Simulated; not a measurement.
**Cr3Sn: from a trial structure to a relaxed crystal**

The calculation used DFT PBE, scalar-relativistic, plane waves, PAW. Cutoff 420 eV, Γ-centred k mesh, Gaussian smearing, collinear spin, first started from parallel moments.

The start puts Cr3Sn on the BiF3 (D0_3) structure type (Fm-3m, No. 225), with Sn in place of Bi, Cr in place of F, at a guessed volume.

```yaml
crystal:
  lattice:
    - [0.00000, 3.26423, 3.26423]
    - [3.26423, 0.00000, 3.26423]
    - [3.26423, 3.26423, 0.00000]
  atoms:
    - { symbol: Cr, position: [0.50000, 0.50000, 0.50000] }
    - { symbol: Cr, position: [0.25000, 0.25000, 0.25000] }
    - { symbol: Cr, position: [0.75000, 0.75000, 0.75000] }
    - { symbol: Sn, position: [0.00000, 0.00000, 0.00000] }
```

Cell and atoms relax at zero pressure; the relaxation can't lower the symmetry of the start. After a coarse first stage the cell is made exact in the group found at 0.06 Å.

Energies over the elements count from the elements' standard structures at the same level, with no empirical corrections.

**Question.** Which crystal results?

**Answer.** It keeps Fm-3m (No. 225). The result has the BiF3 (D0_3) structure. Conventional cell: a = 6.193 Å. Cr on Wyckoff site b (1 atom of the primitive cell) has 8 Cr at 2.68 Å and 6 Sn at 3.10 Å; Cr on Wyckoff site c (2 atoms of the primitive cell) is coordinated by 4 Cr at 2.68 Å, 4 Sn at 2.68 Å and 6 Cr at 3.10 Å; Sn has 8 Cr at 2.68 Å and 6 Cr at 3.10 Å.

```cif
data_structure
_symmetry_space_group_name_H-M 'Fm-3m'
_symmetry_Int_Tables_number 225
_cell_length_a 6.1928
_cell_length_b 6.1928
_cell_length_c 6.1928
_cell_angle_alpha 90.000
_cell_angle_beta 90.000
_cell_angle_gamma 90.000
_cell_volume 237.50
loop_
_atom_site_label
_atom_site_type_symbol
_atom_site_symmetry_multiplicity
_atom_site_Wyckoff_symbol
_atom_site_fract_x
_atom_site_fract_y
_atom_site_fract_z
_atom_site_occupancy
Cr1 Cr 4 b 0.50000 0.00000 0.00000 1
Cr2 Cr 8 c 0.25000 0.75000 0.75000 1
Sn1 Sn 4 a 0.00000 0.00000 0.00000 1
```

**Question.** What are its volume, energy, gap and moment?

**Answer.** The volume per atom is 14.84 Å³. The density is 7.68 g/cm³. The energy over the elements is 0.29 eV/atom and the gap on the 14×14×14 mesh is 0 eV (a metal). The net moment per atom is 0.50 μB and the largest site moment is 2.38 μB.

The final run used a 14×14×14 mesh on its 4-atom cell and 0.10 eV smearing. For metals, differences of a few meV/atom aren't resolved. A structure relaxed within its symmetry needn't be a true minimum.

Cost: 4 runs of about 2.8 core-minutes in all, on Arm Neoverse V2 (shared hosts).